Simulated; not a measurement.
# How far each method lies from UCCSDT(Q) for H₂N–N⁺, doublet

Geometry: that of the H2N–N, singlet, kept fixed.

```yaml
atoms:
  - { symbol: N, position_ang: [0.0000, 0.0000, 0.5222] }
  - { symbol: N, position_ang: [0.0000, 0.0000, -0.6814] }
  - { symbol: H, position_ang: [0.0000, 0.8651, 1.1058] }
  - { symbol: H, position_ang: [0.0000, -0.8651, 1.1058] }
```

Basis cc-pVDZ. Correlated methods freeze the noble-gas cores, which leaves 11 electrons in 36 orbitals. Prefix R: restricted or restricted open-shell reference; prefix U: unrestricted. Active spaces: valence = (11e, 10o) chosen from the atoms' valence shells.

Full CI isn't at hand for all of this; UCCSDT(Q) serves as the reference, and is uncertain by about the last step of the cluster series. The frozen core follows each run's orbitals, which can shift R against U totals by a few meV.

Unrestricted rows (U) aren't spin-pure: their determinants' ⟨S²⟩ exceeds S(S+1) by up to 0.20, so they mix in states of higher spin. For open shells CISD is restricted-active-space CI with the open shells as a complete middle space.

* UHF ⟨S²⟩: 0.952
* T1 diagnostic (RCCSD): 0.0241
* largest doubles amplitude (RCCSD): 0.135
* T1 diagnostic (UCCSD): 0.0452

```json
{"level": "UHF", "E − E(RHF) (eV)": "-0.2832"}
{"level": "RMP2", "E − E(RHF) (eV)": "-7.9686"}
{"level": "UMP2", "E − E(RHF) (eV)": "-7.6459"}
{"level": "RCCSD", "E − E(RHF) (eV)": "-8.6262"}
{"level": "UCCSD", "E − E(RHF) (eV)": "-8.6292"}
{"level": "RCCSD(T)", "E − E(RHF) (eV)": "-8.9148"}
{"level": "UCCSD(T)", "E − E(RHF) (eV)": "-8.8997"}
```

Question: Estimate how far UCCSDT(Q) in cc-pVDZ lies from RCCSD(T). The table doesn't fix it; the size of (T) and the diagnostics are the guide.

Answer: UCCSDT(Q) in cc-pVDZ lies 46 meV below RCCSD(T), which is 16 % of the (T) step (-289 meV). A doubles amplitude is large, but (T) still catches most of what CCSD lacks. The miss exceeds 1 kcal/mol.

The other levels:

```json
{"level": "CISD", "E − E(UCCSDT(Q)) (meV)": "950", "share of correlation (%)": "89.40", "wall time": "2.5 s"}
{"level": "BCCD(T)", "E − E(UCCSDT(Q)) (meV)": "48", "share of correlation (%)": "99.46", "wall time": "1.6 s"}
{"level": "RCCSDT", "E − E(UCCSDT(Q)) (meV)": "27", "share of correlation (%)": "99.70", "wall time": "–"}
{"level": "UCCSDT", "E − E(UCCSDT(Q)) (meV)": "27", "share of correlation (%)": "99.70", "wall time": "–"}
{"level": "RCCSDT(Q)", "E − E(UCCSDT(Q)) (meV)": "2", "share of correlation (%)": "99.98", "wall time": "19 s"}
{"level": "CASSCF (valence space)", "E − E(UCCSDT(Q)) (meV)": "4932", "share of correlation (%)": "44.96", "wall time": "–"}
{"level": "NEVPT2 (valence space)", "E − E(UCCSDT(Q)) (meV)": "905", "share of correlation (%)": "89.90", "wall time": "5.5 s"}
{"level": "NEVPT4(SD) (valence space)", "E − E(UCCSDT(Q)) (meV)": "74", "share of correlation (%)": "99.18", "wall time": "14 s (H100)"}
{"level": "MRCISD (valence space)", "E − E(UCCSDT(Q)) (meV)": "253", "share of correlation (%)": "97.18", "wall time": "–"}
{"level": "MRCISD+Q (valence space)", "E − E(UCCSDT(Q)) (meV)": "21", "share of correlation (%)": "99.77", "wall time": "12 s (H100)"}
```

The correlation energy at UCCSDT(Q), counted from RHF, is -8.961 eV. That run took 17 s on 1 thread of AMD EPYC 7R13, shared host.

Times hold each run's SCF and search for its determinant on a shared host, so for small cases they say little of a method's own cost; rows without a card ran on 1 thread of AMD EPYC 7R13.

Natural occupations of CASSCF (valence space) about the gap: 1.982 1.974 1.972 1.919 1.002 0.087 0.026 0.024 0.020; effectively unpaired electrons, Σ n²(2−n)², 1.06.
